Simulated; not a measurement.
Input (CCSD(T)/aug-cc-pV(D+d)Z):
A basis named .json is the Basis Set Exchange file of that set.

Input:
```yaml
crystal:
  periodic: [false, false, false]
  atoms:
    - {symbol: O, position_ang: [-0.00000000, -0.00000000, -1.69736936]}
    - {symbol: C, position_ang: [-0.00000000, -0.00000000, -0.56804329]}
    - {symbol: S, position_ang: [0.00000000, 0.00000000, 1.06170091]}
basis:
  gaussian:
    orbitals: aug-cc-pV_D+d_Z.json
total_charge: 1
magnetization: {spin_polarized: true, initial_magnetization: 1}
correlation: {method: ccsd_t, electrons: outside_noble_gas}
output: {forces: true}
```

End of the output:

```
mean field evaluation 96: about -13869.2154 eV, gradient 4.2e-1 eV
mean field -13876.11444202 eV, -509.9378001762 hartree, gradient 2.5e-6 eV, S^2 0.823770; 2 other end points of the search recorded, 0 dependent functions left out
7 core orbitals not correlated
reference -13876.11444202 eV, -509.9378001762 hartree; 8, 7 occupied and 63, 64 virtual orbitals, 770 factors
densities: 0.52 GiB planned
second order -11.19314504 eV of doubles, -0.00000000 eV of singles
coupled cluster: 0.38 GiB planned
cycle   1  -11.16180323 eV  change    3.1e-2 eV  update   1.1e-1
cycle   2  -11.61244093 eV  change   -4.5e-1 eV  update   4.2e-2
cycle   3  -11.77252793 eV  change   -1.6e-1 eV  update   2.5e-2
cycle   4  -11.77814137 eV  change   -5.6e-3 eV  update   9.3e-3
cycle   5  -11.77965851 eV  change   -1.5e-3 eV  update   4.3e-3
cycle   6  -11.78115496 eV  change   -1.5e-3 eV  update   1.6e-3
cycle   7  -11.78105031 eV  change    1.0e-4 eV  update   6.8e-4
cycle   8  -11.78152784 eV  change   -4.8e-4 eV  update   2.7e-4
cycle   9  -11.78148908 eV  change    3.9e-5 eV  update   1.2e-4
cycle  10  -11.78146509 eV  change    2.4e-5 eV  update   5.1e-5
cycle  11  -11.78149630 eV  change   -3.1e-5 eV  update   2.4e-5
cycle  12  -11.78149117 eV  change    5.1e-6 eV  update   9.4e-6
cycle  13  -11.78149720 eV  change   -6.0e-6 eV  update   4.3e-6
cycle  14  -11.78149540 eV  change    1.8e-6 eV  update   1.7e-6
cycle  15  -11.78149370 eV  change    1.7e-6 eV  update   7.3e-7
coupled cluster: 0.38 GiB planned
perturbative correction -0.52789850 eV, -0.0193999119 hartree
the calculation of the forces begins
Total energy: -13888.42383422 eV, -510.3901619957 hartree
Atom 0 at    -0.000000    -0.000000    -1.697369 Å, force     0.000000    -0.000000    -2.091094 eV/Å
Atom 1 at    -0.000000    -0.000000    -0.568043 Å, force    -0.000000    -0.000000     0.949231 eV/Å
Atom 2 at     0.000000     0.000000     1.061701 Å, force     0.000000    -0.000000     1.141863 eV/Å
Dipole moment:    -0.000000     0.000000     0.292366 e Å
```
